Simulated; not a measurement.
For Cu2ZnSnS4 (I-4, No. 82), PBEsol (plane waves, PAW) gives:

- lattice constant a: 5.374 Å
- c axis length: 10.752 Å
- enthalpy of formation: -0.483 eV/atom

Problem. What does PBE-D4 (PAW) give for the same quantities?

Solution. 
- lattice constant a: 5.394 Å (grows by 0.4 %)
- lattice parameter c: 10.791 Å (increases by 0.4 %)
- formation enthalpy: -0.482 eV/atom (moves by +0.001 eV/atom)

Changes are worked out from the printed values.

Unless a cell is named, each level is at its own relaxed cell (PBEsol 19.41, PBE-D4 19.62 Å³/atom).

The program's density-functional and Hartree–Fock values are scalar-relativistic unless marked +SOC, with PAW data made under PBE.
